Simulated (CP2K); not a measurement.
# PM3 run of C4H4F2 (SMILES FCC1(F)C=C1)

What is the energy difference between two shapes of C4H4F2 at PM3? The job is set up through an ASE script.

The calculation is run with CP2K 2026.2.

1 further run of the same task is left out (set aside as unsound or not needed).

## 1. The system as given

C4H4F2 has 10 atoms, charge 0, and is taken as a singlet. As SMILES, `FCC1(F)C=C1`. The coordinates come from a GFN2-xTB relaxation. This is one conformer, not always the lowest.

Bond lengths: F1–C2 1.376 Å, C2–C3 1.511 Å, C3–F4 1.393 Å, C3–C5 1.485 Å, C3–C6 1.483 Å, C5–C6 1.307 Å, C2–H7 1.095 Å, C2–H8 1.094 Å, C5–H9 1.061 Å, C6–H10 1.062 Å. Some angles: F1–C2–C3 110.8°, C2–C3–F4 110.9°, C2–C3–C5 123.8°, C2–C3–C6 124.5°, F4–C3–C5 117.1°, F4–C3–C6 117.0°, C5–C3–C6 52.2°, C3–C5–C6 63.8°, C3–C6–C5 63.9°, F1–C2–H7 106.3°.

## 2. Energy and forces at PM3

molecule.xyz

```xyz
10

F     -0.689620    -1.508390     1.282110
C      0.124130    -1.263730     0.199530
C     -0.192370     0.078170    -0.417580
F     -0.874350    -0.078260    -1.621610
C     -0.481960     1.302930     0.370380
C      0.653900     1.287790    -0.275270
H      1.152530    -1.298280     0.573660
H     -0.051430    -2.066400    -0.522850
H     -1.194110     1.784310     0.992890
H      1.553290     1.761860    -0.581260
```

run.py

```python
import numpy as np
from ase.io import read
from ase.calculators.cp2k import CP2K

atoms = read("molecule.xyz")
atoms.set_cell([18.7, 19.9, 18.9])
atoms.center()
inp = """
&FORCE_EVAL
  METHOD QUICKSTEP
  &DFT
    &QS
      METHOD PM3
      EPS_DEFAULT 1.0E-10
      &SE
        &COULOMB
          CUTOFF [angstrom] 50
          RC_RANGE [angstrom] 0
        &END COULOMB
        &EXCHANGE
          CUTOFF [angstrom] 50
          RC_RANGE [angstrom] 0
        &END EXCHANGE
      &END SE
    &END QS
    &POISSON
      PERIODIC NONE
      POISSON_SOLVER ANALYTIC
    &END POISSON
    &SCF
      SCF_GUESS ATOMIC
      EPS_SCF 1.0E-06
      MAX_SCF 150
      ADDED_MOS 8
      &DIAGONALIZATION
        ALGORITHM STANDARD
      &END DIAGONALIZATION
      &MIXING
        METHOD DIRECT_P_MIXING
        ALPHA 0.4
      &END MIXING
    &END SCF
    &PRINT
      &MOMENTS
        PERIODIC F
        REFERENCE COM
        MAX_MOMENT 1
      &END MOMENTS
      &MO ON
        ENERGIES T
        OCCUPATION_NUMBERS T
        NDIGITS 6
        &EACH
          QS_SCF 0
        &END EACH
        ADD_LAST NUMERIC
      &END MO
      &HIRSHFELD OFF
      &END HIRSHFELD
    &END PRINT
  &END DFT
  &SUBSYS
  &END SUBSYS
&END FORCE_EVAL
"""
calculator = CP2K(command="cp2k.psmp -s", label="calc", inp=inp, basis_set=None, basis_set_file=None, potential_file=None, pseudo_potential=None, xc=None, cutoff=None, max_scf=None, charge=None, uks=False,
            force_eval_method=None, print_level="LOW", poisson_solver=None, stress_tensor=False)
atoms.calc = calculator
e = atoms.get_potential_energy()
f = atoms.get_forces()
print(f"energy = {e:.6f} eV")
print("forces (eV/angstrom):")
for s, v in zip(atoms.get_chemical_symbols(), f):
    print(f"{s:2s} {v[0]:10.5f} {v[1]:10.5f} {v[2]:10.5f}")
```

Launch:

```bash
$ OMP_NUM_THREADS=1 python run.py
```

Standard output:

```text
energy = -1413.513830 eV
forces (eV/angstrom):
F     0.54565    0.07775   -0.74252
C    -0.62303   -0.23554    1.13460
C    -1.04245    0.19561   -1.78682
F     0.64332    0.13597    1.18597
C    -0.39170   -0.07193    0.25320
C     0.49106   -0.04868   -0.21009
H     0.19531   -0.05743    0.01755
H     0.07343   -0.35337   -0.06040
H    -0.34572    0.19600    0.32538
H     0.45413    0.16161   -0.11687
```

calc.out:

```text
CP2K| version string:                                       CP2K version 2026.2
 CP2K| Input file name                                                  calc.inp

[... 16 lines left out ...]
 *** WARNING in qs_kind_types.F:2264 :: Information provided in the input ***
[... 5 lines left out ...]
 *** WARNING in qs_kind_types.F:2264 :: Information provided in the input ***
[... 74 lines left out ...]
  *** SCF run converged in    16 steps ***
[... 9 lines left out ...]
  Heat of formation [kcal/mol]:                               -21.88108935102378
[... 14 lines left out ...]
 SE_DIPOLE| Moment [a.u.]          -0.69075712      -0.40355371      -0.17705456
[... 1 line left out ...]
 SE_DIPOLE| Derivative [a.u.]       0.00000000       0.00000000       0.00000000
[... 27 lines left out ...]
 -------------------------------------------------------------------------------
```

Wall time 0.64 s (1 thread of Arm Neoverse V2, shared host).

## 3. The distorted shape

molecule.xyz

```xyz
10

F     -0.675095    -1.555683     1.284499
C      0.089674    -1.267280     0.160330
C     -0.205062     0.067550    -0.418509
F     -0.881190    -0.078629    -1.609214
C     -0.458929     1.310619     0.385035
C      0.641931     1.303763    -0.295202
H      1.140961    -1.262925     0.543777
H     -0.026237    -2.109200    -0.540091
H     -1.180091     1.768918     0.970778
H      1.548228     1.755075    -0.615761
```

run.py

```python
import numpy as np
from ase.io import read
from ase.calculators.cp2k import CP2K

atoms = read("molecule.xyz")
atoms.set_cell([18.7, 19.9, 18.9])
atoms.center()
inp = """
&FORCE_EVAL
    METHOD Quickstep
    &DFT
        # Quickstep
        &QS
            METHOD PM3
            EPS_DEFAULT 1.0E-10
            &SE
                &COULOMB
                    CUTOFF [angstrom] 50
                    RC_RANGE [angstrom] 0
                &END COULOMB
                &EXCHANGE
                    CUTOFF [angstrom] 50
                    RC_RANGE [angstrom] 0
                &END EXCHANGE
            &END SE
        &END QS
        &POISSON
            PERIODIC NONE
            POISSON_SOLVER ANALYTIC
        &END POISSON
        # self-consistent field
        &SCF
            SCF_GUESS ATOMIC
            EPS_SCF 1.0E-06
            MAX_SCF 150
            ADDED_MOS 8
            &DIAGONALIZATION
                ALGORITHM STANDARD
            &END DIAGONALIZATION
            &MIXING
                METHOD DIRECT_P_MIXING
                ALPHA 0.4
            &END MIXING
        &END SCF
        # extra output
        &PRINT
            &MOMENTS
                PERIODIC F
                REFERENCE COM
                MAX_MOMENT 1
            &END MOMENTS
            &MO ON
                ENERGIES T
                OCCUPATION_NUMBERS T
                NDIGITS 6
                &EACH
                    QS_SCF 0
                &END EACH
                ADD_LAST NUMERIC
            &END MO
            &HIRSHFELD OFF
            &END HIRSHFELD
        &END PRINT
    &END DFT
    &SUBSYS
    &END SUBSYS
&END FORCE_EVAL
"""
calc = CP2K(command="cp2k.psmp -s", label="job", inp=inp, basis_set=None, basis_set_file=None, potential_file=None, pseudo_potential=None, xc=None, cutoff=None, max_scf=None, charge=None, uks=False,
            force_eval_method=None, print_level="LOW", poisson_solver=None, stress_tensor=False)
atoms.calc = calc
print("E / eV:", round(atoms.get_potential_energy(), 6))
forces = atoms.get_forces()
print(np.array2string(forces, precision=5, suppress_small=True))
print("largest force / (eV/A): %.4f" % np.linalg.norm(forces, axis=1).max())
```

Launch:

```bash
$ OMP_NUM_THREADS=1 python run.py
```

Standard output:

```text
E / eV: -1413.404483
[[ 0.66725  0.3757  -1.44174]
 [ 0.61453 -1.24232  2.6182 ]
 [-0.85736  1.52338 -1.39521]
 [ 0.11641  0.23233  0.46215]
 [-0.65865 -0.92645 -0.33948]
 [ 1.15005 -0.70836 -0.50685]
 [-0.36795 -0.1611  -0.23589]
 [-0.09308  0.00185 -0.02984]
 [-0.97846  0.69946  1.03008]
 [ 0.40725  0.20552 -0.16142]]
largest force / (eV/A): 2.9624
```

job.out:

```text
CP2K| version string:                                       CP2K version 2026.2
 CP2K| Input file name                                                   job.inp

[... 16 lines left out ...]
 *** WARNING in qs_kind_types.F:2264 :: Information provided in the input ***
[... 5 lines left out ...]
 *** WARNING in qs_kind_types.F:2264 :: Information provided in the input ***
[... 74 lines left out ...]
  *** SCF run converged in    16 steps ***
[... 9 lines left out ...]
  Heat of formation [kcal/mol]:                               -19.35948917691522
[... 14 lines left out ...]
 SE_DIPOLE| Moment [a.u.]          -0.68030834      -0.42318279      -0.11737269
[... 1 line left out ...]
 SE_DIPOLE| Derivative [a.u.]       0.00000000       0.00000000       0.00000000
[... 27 lines left out ...]
 -------------------------------------------------------------------------------
```

Wall time 0.62 s (1 thread of Arm Neoverse V2, shared host).

## 4. Outcome

At PM3:

```
                              quantity           value
             first shape: total energy    -51.94568 Eh
            first shape: dipole moment          2.08 D
              first shape: HOMO energy       -11.26 eV
              first shape: LUMO energy         0.25 eV
            first shape: HOMO–LUMO gap        11.51 eV
        first shape: heat of formation  -21.9 kcal/mol
         distorted shape: total energy    -51.94166 Eh
        distorted shape: dipole moment          2.06 D
          distorted shape: HOMO energy       -11.40 eV
          distorted shape: LUMO energy         0.30 eV
        distorted shape: HOMO–LUMO gap        11.71 eV
    distorted shape: heat of formation  -19.4 kcal/mol
energy change with the atoms displaced        0.109 eV
```

What this shows: With the atoms displaced the energy rises by 0.11 eV (10.6 kJ/mol). The first shape isn't relaxed at this level, so the change isn't measured from a minimum.
